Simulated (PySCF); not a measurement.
Mapped SMILES: `[CH3:1][CH2:2][CH2:3][NH:4][CH3:5]`. Hydrogens are named by the atom that carries them.

GIAO shifts from PySCF 2.14 on PBE0-D3(BJ)/def2-TZVP geometries (one conformer, non-relativistic, equivalent nuclei averaged), against TMS at the same level and in the same medium; PCM means IEF-PCM chloroform.

Measured (solution, not stated per compound (mostly CDCl3 or CCl4); Pretsch, Buehlmann, Badertscher, Structure Determination of Organic Compounds, 4th ed. (2009)): C3 54.0, C2 23.2, C1 12.5 ppm.

Which unscaled values do B97-2/pcSseg-2, gas; WP04/pcSseg-2, PCM; wB97X-D/pcSseg-2, PCM give, and how close are they?

## Answers


```
atoms  measured  B97-2/pcSseg-2, gas  WP04/pcSseg-2, PCM  wB97X-D/pcSseg-2, PCM
   C3      54.0                 60.8                61.2                   61.1
   C2      23.2                 29.5                31.3                   29.4
   C1      12.5                 14.8                16.3                   14.5
```

Mean absolute error for 13C: B97-2/pcSseg-2, gas 5.1, WP04/pcSseg-2, PCM 6.4, wB97X-D/pcSseg-2, PCM 5.1 ppm.

Wall time of the runs with 16 atoms in the input: B97-2/pcSseg-2 NMR shielding, 47 s; WP04/pcSseg-2 NMR shielding, 50 s; wB97X-D/pcSseg-2 NMR shielding, 68 s. They ran on one thread of Arm Neoverse V1. Each time covers all that its run computed. The hosts were shared with other jobs.
